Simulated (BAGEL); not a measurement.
# C3H2FN (SMILES C=C(F)C#N): PBE0/def2-SVPD (density fitting with qzvpp-jkfit)

What is the energy change on altering one bond length of C3H2FN at PBE0/def2-SVPD (density fitting with qzvpp-jkfit)? 

The calculation is run with BAGEL 1.2.2.

2 further runs of the same task are left out: 2 set aside as unsound or not needed.

### Step 1. Starting point

C3H2FN has 7 atoms, charge 0, and is taken as a singlet. As SMILES, `C=C(F)C#N`. The coordinates come from a GFN2-xTB relaxation.

Bond lengths: C1–C2 1.327 Å, C2–F3 1.346 Å, C2–C4 1.421 Å, C4–N5 1.145 Å, C1–H6 1.074 Å, C1–H7 1.076 Å. Angles: C1–C2–F3 121.3°, C1–C2–C4 124.0°, F3–C2–C4 114.6°, C2–C4–N5 179.4°, C2–C1–H6 120.6°, C2–C1–H7 120.9°, H6–C1–H7 118.5°.

### Step 2. The energy at PBE0/def2-SVPD (density fitting with qzvpp-jkfit)

input.json

```json
{ "bagel": [

{
  "title": "molecule",
  "basis": "def2-svpd.json",
  "df_basis": "qzvpp-jkfit",
  "angstrom": true,
  "geometry": [
    { "atom": "C", "xyz": [       0.811480,      -0.135480,       0.675270 ] },
    { "atom": "C", "xyz": [      -0.170530,      -0.354170,      -0.189770 ] },
    { "atom": "F", "xyz": [      -0.473520,      -1.597990,      -0.604850 ] },
    { "atom": "C", "xyz": [      -0.979290,       0.671270,      -0.750470 ] },
    { "atom": "N", "xyz": [      -1.623990,       1.504920,      -1.196950 ] },
    { "atom": "H", "xyz": [       1.043180,       0.862200,       0.998460 ] },
    { "atom": "H", "xyz": [       1.392680,      -0.950760,       1.068310 ] }
  ]
},

{
  "title": "ks",
  "xc_func": "pbe0"
},

{
  "title": "print",
  "file": "orbitals.molden",
  "orbitals": true
}

]}
```

The basis set def2-SVPD is read from a file made from the Basis Set Exchange's data (not shown).

On the command line:

```sh
BAGEL_NUM_THREADS=1 BAGEL input.json > input.out
```

Standard output:

```text
* using 1 threads per process

  ===============================================================
  ===============================================================

  *** Geometry ***

  { "atom" : "C", "xyz" : [      1.533475,     -0.256020,      1.276075 ] },
  { "atom" : "C", "xyz" : [     -0.322255,     -0.669284,     -0.358613 ] },
  { "atom" : "F", "xyz" : [     -0.894823,     -3.019763,     -1.143001 ] },
  { "atom" : "C", "xyz" : [     -1.850590,      1.268516,     -1.418183 ] },
  { "atom" : "N", "xyz" : [     -3.068896,      2.843887,     -2.261908 ] },
  { "atom" : "H", "xyz" : [      1.971324,      1.629322,      1.886816 ] },
  { "atom" : "H", "xyz" : [      2.631784,     -1.796676,      2.018813 ] },

  Number of auxiliary basis functions:      415

  Since a DF basis is specified, we compute 2- and 3-index integrals:
    o Being stored without compression. Storage requirement is 0.047 GB

  Number of basis functions:      119
  Number of electrons      :       36

    * METHOD: MOLECULE                             0.58

  *** Kohn-Sham DFT ***

    * Removing 12251 points whose weight is below 1.00e-10
    * Grid points: 92091

  === Nuclear Repulsion ===
   142.2618623966

       - DIIS with orbital gradients will be used.

  === KS iteration (pbe0 / def2-svpd.json) ===
      0       -234.71894637          0.11771149           0.86
      1       -212.65309752          0.12832360           0.79
      2       -193.17590043          0.23418140           0.70
      3       -239.01082515          0.14155012           0.82
      4       -253.49629981          0.11076178           0.76
      5       -259.03029025          0.08959191           0.77
      6       -263.73591945          0.08060771           0.77
      7       -251.55715384          0.13995734           0.75
      8       -268.71392773          0.03831061           0.75
      9       -269.24562991          0.02366260           0.79
     10       -269.55742265          0.00419084           0.78
     11       -269.56321207          0.00366092           0.95
     12       -269.57070587          0.00092000           0.72
     13       -269.57125538          0.00018314           0.82
     14       -269.57124458          0.00022378           0.84
     15       -269.57127280          0.00003361           0.90
     16       -269.57127336          0.00000666           0.84
     17       -269.57127337          0.00000642           0.72
     18       -269.57127339          0.00000119           0.71
     19       -269.57127339          0.00000056           0.84
     20       -269.57127339          0.00000013           0.85
     21       -269.57127339          0.00000018           0.85
     22       -269.57127339          0.00000007           0.88
     23       -269.57127339          0.00000001           0.91
     24       -269.57127339          0.00000000           0.93
    * SCF iteration converged.

    * Permanent dipole moment:
           (   -0.997576,     0.383631,    -0.803459) a.u.

    * METHOD: KS                                  21.66

    * METHOD: PRINT                                0.04

  ===============================================================
```

It took 23 s on 1 thread of Intel Xeon at 2.50GHz (Skylake/Cascade Lake), shared host; peak memory 0.5 GiB.

### Step 3. The distorted shape at the same level

input.json

```json
{ "bagel": [

{
  "title": "molecule",
  "basis": "def2-svpd.json",
  "df_basis": "qzvpp-jkfit",
  "angstrom": true,
  "geometry": [
    { "atom": "C", "xyz": [    0.776728,   -0.285119,    0.626796 ] },
    { "atom": "C", "xyz": [   -0.205282,   -0.503809,   -0.238244 ] },
    { "atom": "F", "xyz": [   -0.508272,   -1.747629,   -0.653324 ] },
    { "atom": "C", "xyz": [   -1.014042,    0.521631,   -0.798944 ] },
    { "atom": "N", "xyz": [   -1.658742,    1.355281,   -1.245424 ] },
    { "atom": "H", "xyz": [    1.043180,    0.862200,    0.998460 ] },
    { "atom": "H", "xyz": [    1.357928,   -1.100399,    1.019836 ] }
  ]
},
{ "title": "ks", "xc_func": "pbe0" },
{ "title": "print", "file": "orbitals.molden", "orbitals": true }

]}
```

The basis set def2-SVPD is read from a file made from the Basis Set Exchange's data (not shown).

On the command line:

```sh
BAGEL_NUM_THREADS=1 BAGEL input.json > input.out
```

Standard output:

```text
* using 1 threads per process

  ===============================================================
  ===============================================================

  *** Geometry ***

  { "atom" : "C", "xyz" : [      1.467803,     -0.538797,      1.184473 ] },
  { "atom" : "C", "xyz" : [     -0.387927,     -0.952061,     -0.450216 ] },
  { "atom" : "F", "xyz" : [     -0.960495,     -3.302540,     -1.234603 ] },
  { "atom" : "C", "xyz" : [     -1.916262,      0.985740,     -1.509785 ] },
  { "atom" : "N", "xyz" : [     -3.134568,      2.561110,     -2.353510 ] },
  { "atom" : "H", "xyz" : [      1.971324,      1.629322,      1.886816 ] },
  { "atom" : "H", "xyz" : [      2.566112,     -2.079453,      1.927211 ] },

  Number of auxiliary basis functions:      415

  Since a DF basis is specified, we compute 2- and 3-index integrals:
    o Being stored without compression. Storage requirement is 0.047 GB

  Number of basis functions:      119
  Number of electrons      :       36

    * METHOD: MOLECULE                             0.61

  *** Kohn-Sham DFT ***

    * Removing 12066 points whose weight is below 1.00e-10
    * Grid points: 92276

  === Nuclear Repulsion ===
   141.6588323895

       - DIIS with orbital gradients will be used.

  === KS iteration (pbe0 / def2-svpd.json) ===
      0       -234.83804975          0.11752102           0.96
      1       -212.59665916          0.12645408           0.89
      2       -193.58151320          0.23379236           0.85
      3       -238.90879702          0.14134805           0.82
      4       -253.03721850          0.11163574           0.91
      5       -259.26380350          0.08893703           1.00
      6       -263.33137609          0.08288884           0.91
      7       -249.62612134          0.13500156           0.95
      8       -268.80878066          0.03550915           0.89
      9       -269.17035025          0.02596108           0.87
     10       -269.54333865          0.00472937           0.84
     11       -269.55183918          0.00372506           0.97
     12       -269.55987616          0.00089364           0.93
     13       -269.56038391          0.00027724           0.87
     14       -269.56040291          0.00021052           0.97
     15       -269.56042763          0.00003865           0.87
     16       -269.56042795          0.00002902           0.98
     17       -269.56042843          0.00000547           0.94
     18       -269.56042845          0.00000129           0.94
     19       -269.56042845          0.00000053           0.86
     20       -269.56042845          0.00000015           0.82
     21       -269.56042845          0.00000005           0.80
     22       -269.56042845          0.00000001           0.85
    * SCF iteration converged.

    * Permanent dipole moment:
           (   -1.005940,     0.374993,    -0.811673) a.u.

    * METHOD: KS                                  22.15

    * METHOD: PRINT                                0.03

  ===============================================================
```

It took 23 s on 1 thread of Intel Xeon at 2.50GHz (Skylake/Cascade Lake), shared host; peak memory 0.5 GiB.

### Step 4. Results

At PBE0/def2-SVPD (density fitting with qzvpp-jkfit):

| quantity | value |
| --- | --- |
| first shape: total energy | -269.57127 Eh |
| first shape: dipole moment | 3.40 D |
| first shape: HOMO energy | -8.61 eV |
| first shape: LUMO energy | -1.90 eV |
| first shape: HOMO–LUMO gap | 6.70 eV |
| distorted shape: total energy | -269.56043 Eh |
| distorted shape: dipole moment | 3.42 D |
| distorted shape: HOMO energy | -8.60 eV |
| distorted shape: LUMO energy | -1.88 eV |
| distorted shape: HOMO–LUMO gap | 6.72 eV |
| energy change with the C1–H6 bond stretched from 1.074 to 1.235 Å | 0.295 eV |

What this shows: With the C1–H6 bond stretched from 1.074 to 1.235 Å the energy rises by 0.30 eV (6.8 kcal/mol). The first shape isn't relaxed at this level, so the change isn't measured from a minimum.
